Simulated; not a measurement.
# [BH2F2]− (SMILES F[BH2-]F): levels of theory compared

Aim: a comparison of 6 runs (UHF/STO-3G, BHLYP/STO-3G, PBE/STO-3G, CCSDT(Q)/STO-3G, CCSDT/STO-3G, CCSD/STO-3G) of [BH2F2]−. 

The calculation is run with an electronic-structure code.

2 further runs of the same task are left out: 1 that didn't finish, 1 set aside as unsound or not needed.

### 1 The structure to begin with

[BH2F2]−: 5 atoms, total charge -1, spin state singlet. SMILES: `F[BH2-]F`. The H4–B2 distance was set to 2.451 Å, away from the relaxed value. At this shape a bond of the SMILES string is far longer than usual.

Bond lengths: F1–B2 1.425 Å, B2–F3 1.425 Å, B2–H5 1.225 Å. Angles: F1–B2–F3 107.4°, F1–B2–H5 109.1°, F3–B2–H5 109.1°.

### 2 A single-point energy at UHF/STO-3G (run 1)

File in.yaml:

```yaml
crystal:
  periodic: [false, false, false]
  atoms:
    - {symbol: F, position_ang: [-0.971498, 1.198839, 1.446001]}
    - {symbol: B, position_ang: [0.239002, 0.588609, 1.006731]}
    - {symbol: F, position_ang: [0.613052, -0.372991, 1.989491]}
    - {symbol: H, position_ang: [-0.171950, -0.560090, -1.118950]}
    - {symbol: H, position_ang: [1.113282, 1.442989, 0.928011]}
basis:
  gaussian:
    orbitals: STO-3G
total_charge: -1
magnetization:
  spin_polarized: true
hamiltonian:
  xc: hf
accuracy: high
```

On the command line:

```console
$ dft run in.yaml --threads 1 --pin off --max-ram 2610MiB --events-out events.jsonl --progress --plain --runs-dir runs
```

What it wrote:

```text
Warning: RAYON_NUM_THREADS=1 ignored (pool sized by the plan → 1); use --threads N
Functional definition: HF
  name "HF"
  exchange = exact_x
  correlation = 0
297 factors; integrals over basis functions are off by at most 3.2e-8 eV
mean field evaluation 1: about -6020.0033 eV, gradient 1.5e1 eV
mean field evaluation 2: about -6020.0737 eV, gradient 1.5e1 eV
mean field evaluation 4: about -6023.2326 eV, gradient 1.1e0 eV
mean field evaluation 8: about -6023.2427 eV, gradient 3.7e-2 eV
mean field evaluation 16: about -6023.5209 eV, gradient 1.7e0 eV
mean field evaluation 32: about -6023.9299 eV, gradient 3.9e-2 eV
mean field -6024.03347916 eV, -221.3791471227 hartree, gradient 2.2e-8 eV, S^2 0.689452; 3 other end points of the search recorded, 0 dependent functions left out
reference -6024.03347916 eV, -221.3791471227 hartree; 13, 13 occupied and 4, 4 virtual orbitals, 297 factors
Total energy: -6024.03347916 eV, -221.3791471227 hartree
```

Run time: 0.14 s. Hardware: 1 thread of Arm Neoverse V1, shared host.

### 3 A single-point energy at BHLYP/STO-3G (run 2)

File input.yaml:

```yaml
crystal:
  periodic: [false, false, false]
  atoms:
    - {symbol: F, position_ang: [-0.971498, 1.198839, 1.446001]}
    - {symbol: B, position_ang: [0.239002, 0.588609, 1.006731]}
    - {symbol: F, position_ang: [0.613052, -0.372991, 1.989491]}
    - {symbol: H, position_ang: [-0.171950, -0.560090, -1.118950]}
    - {symbol: H, position_ang: [1.113282, 1.442989, 0.928011]}
basis:
  gaussian:
    orbitals: STO-3G
total_charge: -1
hamiltonian:
  xc: {name: BHLYP}
accuracy: high
```

On the command line:

```console
$ dft run input.yaml --threads 1 --pin off --max-ram 2610MiB --events-out events.jsonl --progress --plain --runs-dir runs
```

What it wrote:

```text
Warning: RAYON_NUM_THREADS=1 ignored (pool sized by the plan → 1); use --threads N
Functional definition: BHLYP
  name "BHLYP"
  parameter a = 0.5
  exchange = (1 - a)*b88_x + a*exact_x
  correlation = lyp_c
297 factors; integrals over basis functions are off by at most 3.2e-8 eV
mean field evaluation 1: about -6044.8362 eV, gradient 1.6e1 eV
mean field evaluation 2: about -6039.6023 eV, gradient 3.4e1 eV
mean field evaluation 4: about -6047.8993 eV, gradient 2.0e-1 eV
mean field evaluation 8: about -6047.9105 eV, gradient 4.6e-3 eV
mean field evaluation 16: about -6047.9105 eV, gradient 5.3e-8 eV
mean field -6047.91045778 eV, -222.2566099024 hartree, gradient 5.4e-8 eV, S^2 0.000000; 0 other end points of the search recorded, 0 dependent functions left out
reference -6047.91047402 eV, -222.2566104991 hartree; 13, 13 occupied and 4, 4 virtual orbitals, 297 factors
Total energy: -6047.91047402 eV, -222.2566104991 hartree
```

It took 0.82 s on 1 thread of Arm Neoverse V1, shared host; peak memory 0.091 GiB.

Runs 3 to 5 aren't shown in full; the table further down has their settings and results.

### 4 The energy at CCSD/STO-3G (run 6)

File job.yaml:

```yaml
crystal:
  periodic: [false, false, false]
  atoms:
    - {symbol: F, position_ang: [-0.971498, 1.198839, 1.446001]}
    - {symbol: B, position_ang: [0.239002, 0.588609, 1.006731]}
    - {symbol: F, position_ang: [0.613052, -0.372991, 1.989491]}
    - {symbol: H, position_ang: [-0.171950, -0.560090, -1.118950]}
    - {symbol: H, position_ang: [1.113282, 1.442989, 0.928011]}
basis:
  gaussian:
    orbitals: STO-3G
total_charge: -1
correlation:
  method: ccsd
  frozen_orbitals: {B: 1, F: 1, H: 0}
accuracy: high
scf:
  omitted_lower_state_checks: [cluster_reference, increment]
```

On the command line:

```console
$ dft run job.yaml --threads 1 --pin off --max-ram 2610MiB --events-out events.jsonl --progress --plain --runs-dir runs
```

What it wrote:

```text
Warning: RAYON_NUM_THREADS=1 ignored (pool sized by the plan → 1); use --threads N
[... 4 set-up lines as earlier in the session ...]
these checks for a lower state are left out or cut short: cluster_reference, increment
297 factors; integrals over basis functions are off by at most 3.2e-8 eV
mean field evaluation 1: about -6020.0033 eV, gradient 2.2e1 eV
mean field evaluation 2: about -6020.0737 eV, gradient 2.2e1 eV
mean field evaluation 4: about -6023.2326 eV, gradient 1.6e0 eV
mean field evaluation 8: about -6023.2426 eV, gradient 9.6e-2 eV
mean field -6023.24270419 eV, -221.3500866784 hartree, gradient 1.8e-8 eV, S^2 0.000000; 0 other end points of the search recorded, 0 dependent functions left out; unrestricted orbitals would lower it
3 core orbitals not correlated: weight in the atoms' cores, before any rotation towards them, 1.000 or more for the frozen orbitals, at most 0.000 for the correlated occupied ones
reference -6023.24270419 eV, -221.3500866784 hartree; 10, 10 occupied and 4, 4 virtual orbitals, 297 factors
second order -2.65965895 eV of doubles, -0.00000000 eV of singles
cycle   1  -2.94496972 eV  change   -3.7e-1 eV  update   1.2e-1
cycle   2  -3.33048481 eV  change   -3.9e-1 eV  update   5.9e-2
cycle   3  -3.47461246 eV  change   -1.4e-1 eV  update   3.3e-2
cycle   4  -3.47738080 eV  change   -2.8e-3 eV  update   1.1e-2
cycle   5  -3.47930920 eV  change   -1.9e-3 eV  update   2.7e-3
cycle   6  -3.48001284 eV  change   -7.0e-4 eV  update   8.1e-4
cycle   7  -3.47988946 eV  change    1.2e-4 eV  update   3.3e-4
cycle   8  -3.48012008 eV  change   -2.3e-4 eV  update   8.0e-5
cycle   9  -3.48009667 eV  change    2.3e-5 eV  update   3.4e-5
cycle  10  -3.48011667 eV  change   -2.0e-5 eV  update   1.3e-5
cycle  11  -3.48011237 eV  change    4.3e-6 eV  update   3.0e-6
cycle  12  -3.48011242 eV  change   -5.0e-8 eV  update   9.7e-7
cycle  13  -3.48011284 eV  change   -4.2e-7 eV  update   4.2e-7
cycle  14  -3.48011288 eV  change   -3.1e-8 eV  update   9.0e-8
cycle  15  -3.48011291 eV  change   -3.6e-8 eV  update   4.3e-8
cycle  16  -3.48011251 eV  change    4.0e-7 eV  update   8.2e-8
cycle  17  -3.48011241 eV  change    1.0e-7 eV  update   3.3e-8
cycle  18  -3.48011237 eV  change    3.6e-8 eV  update   8.7e-9
cycle  19  -3.48011238 eV  change   -4.6e-9 eV  update   2.9e-9
cycle  20  -3.48011238 eV  change   -2.3e-9 eV  update   1.0e-9
cycle  21  -3.48011238 eV  change   6.1e-11 eV  update  2.7e-10
WARN: these amplitudes may be one of several solutions (largest doubles amplitude 0.31, level shift 0.66 eV)
Total energy: -6026.72281657 eV, -221.4779784494 hartree
Checks for a lower state left out: cluster_reference, increment
```

It took 0.14 s on 1 thread of Arm Neoverse V1, shared host.

### 5 All runs side by side

```
run            level  frozen core orbitals  energy (Eh)  wall time
  1       UHF/STO-3G                     –  -221.379147     0.14 s
  2     BHLYP/STO-3G                     –  -222.256610     0.82 s
  3       PBE/STO-3G                     –  -222.108912     0.93 s
  4  CCSDT(Q)/STO-3G                     3  -221.483926     0.38 s
  5     CCSDT/STO-3G                     3  -221.484106     0.34 s
  6      CCSD/STO-3G                     3  -221.477978     0.14 s
```

### 6 Outcome

| quantity | value |
| --- | --- |
| run 6: total energy | -221.47798 Eh |
| run 6: correlation energy (3 core orbitals frozen) | -127.9 mEh |
| run 6: T1 diagnostic | 0.034 |

**Reading.** Below the UHF energy at the same shape and in the same basis (STO-3G): CCSDT(Q) -104.8 mEh; CCSDT -105.0 mEh; CCSD -98.8 mEh. Some of these start from another determinant than that one, so these aren't their correlation energies. Totals of different functionals can't be ranked against each other. In run 6 the T1 diagnostic is large, so a single reference may not serve. In runs 4, 5, 6 the log says that unrestricted orbitals would lower the reference, so the values rest on an unstable closed-shell determinant (other closed-shell runs at this shape may share the fault). In runs 1, 2, 3, 4, 5, 6 the basis is minimal, so the values are rough. Spin contamination of the reference: run 1 ⟨S²⟩ = 0.69. Where it is this large, the reference is a mixture of spin states, and values that rest on it are in doubt. All runs together took 2.8 s, the longest 0.93 s.
